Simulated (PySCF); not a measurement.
Level of theory: PySCF with PBE-D3(BJ)/def2-TZVP // PBE-D3(BJ)/def2-SVP. All species are isolated molecules in the gas phase. Delta-SCF ions had no search for a lower state. Excitations are Tamm–Dancoff values on a coarser integration grid. The basis has no diffuse functions, so Rydberg states are missing or too high.

Reference species (SMILES): `CO` (neutral, multiplicity 1).

| Quantity | Value |
|---|---|
| vertical ionisation energy (Delta-SCF) | 10.63 eV |
| S1–T1 gap (TDA) | 0.36 eV |
| T1 excitation (TDA) | 6.12 eV |
| S1 excitation (TDA) | 6.48 eV |

After one change: the vertical ionisation energy (Delta-SCF) drops by 1.33 eV; the S1–T1 gap (TDA) increases by 0.28 eV; the T1 excitation (TDA) drops by 2.40 eV; the S1 excitation (TDA) falls by 2.13 eV.

### Question
Which change was made? The new species is one of these.
A. `c1ccncc1`
B. `CN(C)C`
C. `COC`

### Answer
A, `c1ccncc1`
